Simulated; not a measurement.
A set of related cells and their volume per atom.

Cell A: BN (Pm-3n), 12 atoms in the cell; this is a structure built by hand that this text hasn't matched to a measured one, k-point mesh 8×8×8 on the run's own vectors.
```yaml
crystal:
  lattice:
    - [4.44040, 0.00000, 0.00000]
    - [0.00000, 4.44040, 0.00000]
    - [0.00000, 0.00000, 4.44040]
  atoms:
    - { symbol: B, position: [0.25000, 0.50000, 0.00000] }
    - { symbol: B, position: [0.75000, 0.50000, 0.00000] }
    - { symbol: B, position: [0.00000, 0.25000, 0.50000] }
    - { symbol: B, position: [0.00000, 0.75000, 0.50000] }
    - { symbol: B, position: [0.50000, 0.00000, 0.25000] }
    - { symbol: B, position: [0.50000, 0.00000, 0.75000] }
    - { symbol: N, position: [0.50000, 0.25000, 0.00000] }
    - { symbol: N, position: [0.50000, 0.75000, 0.00000] }
    - { symbol: N, position: [0.00000, 0.50000, 0.25000] }
    - { symbol: N, position: [0.00000, 0.50000, 0.75000] }
    - { symbol: N, position: [0.25000, 0.00000, 0.50000] }
    - { symbol: N, position: [0.75000, 0.00000, 0.50000] }
```

Cell B: SiC (Pm-3n), 12 atoms in the cell; this is a structure built by hand that this text hasn't matched to a measured one, k-point mesh 6×6×6 on the run's own vectors.
```
CSi
1.0
    5.35709     0.00000     0.00000
    0.00000     5.35709     0.00000
    0.00000     0.00000     5.35709
Si C
6 6
Direct
  0.25000   0.50000   0.00000
  0.75000   0.50000   0.00000
  0.00000   0.25000   0.50000
  0.00000   0.75000   0.50000
  0.50000   0.00000   0.25000
  0.50000   0.00000   0.75000
  0.50000   0.25000   0.00000
  0.50000   0.75000   0.00000
  0.00000   0.50000   0.25000
  0.00000   0.50000   0.75000
  0.25000   0.00000   0.50000
  0.75000   0.00000   0.50000
```

Cell C: BP (Pm-3n), 12 atoms in the cell; this is a structure built by hand that this text hasn't matched to a measured one, k-point mesh 6×6×6 on the run's own vectors.
```
CELL_PARAMETERS angstrom
      5.59296     0.00000     0.00000
      0.00000     5.59296     0.00000
      0.00000     0.00000     5.59296
ATOMIC_POSITIONS crystal
  B  0.25000 0.50000 0.00000
  B  0.75000 0.50000 0.00000
  B  0.00000 0.25000 0.50000
  B  0.00000 0.75000 0.50000
  B  0.50000 0.00000 0.25000
  B  0.50000 0.00000 0.75000
  P  0.50000 0.25000 0.00000
  P  0.50000 0.75000 0.00000
  P  0.00000 0.50000 0.25000
  P  0.00000 0.50000 0.75000
  P  0.25000 0.00000 0.50000
  P  0.75000 0.00000 0.50000
```

Cell D: AlN (Pm-3n), 12 atoms in the cell; this is a structure built by hand that this text hasn't matched to a measured one, k-point mesh 6×6×6 on the run's own vectors.
```yaml
crystal:
  lattice:
    - [5.37259, 0.00000, 0.00000]
    - [0.00000, 5.37259, 0.00000]
    - [0.00000, 0.00000, 5.37259]
  atoms:
    - { symbol: Al, position: [0.25000, 0.50000, 0.00000] }
    - { symbol: Al, position: [0.75000, 0.50000, 0.00000] }
    - { symbol: Al, position: [0.00000, 0.25000, 0.50000] }
    - { symbol: Al, position: [0.00000, 0.75000, 0.50000] }
    - { symbol: Al, position: [0.50000, 0.00000, 0.25000] }
    - { symbol: Al, position: [0.50000, 0.00000, 0.75000] }
    - { symbol: N, position: [0.50000, 0.25000, 0.00000] }
    - { symbol: N, position: [0.50000, 0.75000, 0.00000] }
    - { symbol: N, position: [0.00000, 0.50000, 0.25000] }
    - { symbol: N, position: [0.00000, 0.50000, 0.75000] }
    - { symbol: N, position: [0.25000, 0.00000, 0.50000] }
    - { symbol: N, position: [0.75000, 0.00000, 0.50000] }
```

Cell E: GaN (Pm-3n), 12 atoms in the cell; this is a structure built by hand that this text hasn't matched to a measured one, k-point mesh 6×6×6 on the run's own vectors.
```
GaN
1.0
    5.57150     0.00000     0.00000
    0.00000     5.57150     0.00000
    0.00000     0.00000     5.57150
Ga N
6 6
Direct
  0.25000   0.50000   0.00000
  0.75000   0.50000   0.00000
  0.00000   0.25000   0.50000
  0.00000   0.75000   0.50000
  0.50000   0.00000   0.25000
  0.50000   0.00000   0.75000
  0.50000   0.25000   0.00000
  0.50000   0.75000   0.00000
  0.00000   0.50000   0.25000
  0.00000   0.50000   0.75000
  0.25000   0.00000   0.50000
  0.75000   0.00000   0.50000
```

Cell F: ZnO (Pm-3n), 12 atoms in the cell; this is a structure built by hand that this text hasn't matched to a measured one, k-point mesh 6×6×6 on the run's own vectors.
```xyz
12
Lattice="5.6566 0.0000 0.0000 0.0000 5.6566 0.0000 0.0000 0.0000 5.6566" Properties=species:S:1:pos:R:3 pbc="T T T"
Zn     1.4142     2.8283     0.0000
Zn     4.2425     2.8283     0.0000
Zn     0.0000     1.4142     2.8283
Zn     0.0000     4.2425     2.8283
Zn     2.8283     0.0000     1.4142
Zn     2.8283     0.0000     4.2425
O      2.8283     1.4142     0.0000
O      2.8283     4.2425     0.0000
O      0.0000     2.8283     1.4142
O      0.0000     2.8283     4.2425
O      1.4142     0.0000     2.8283
O      4.2425     0.0000     2.8283
```

Plane-wave PAW calculations with the program, its default PAW set. Each column's cells are at rest at that level. No structure search was made; lower ones may exist. The meshes named are those of the closing points.

Values (Å³):

| system | PBE | r2SCAN (own geometry) |
|---|---|---|
| A | 7.30 | 7.20 |
| B | 12.81 | 12.56 |
| C | 14.58 | 14.45 |
| D | 12.92 | 12.61 |
| E | 14.41 | 13.93 |
| F | 15.08 | 14.48 |

With PBE the value is lowest for A and highest for F. With r2SCAN (own geometry) the value is lowest for A and highest for F.
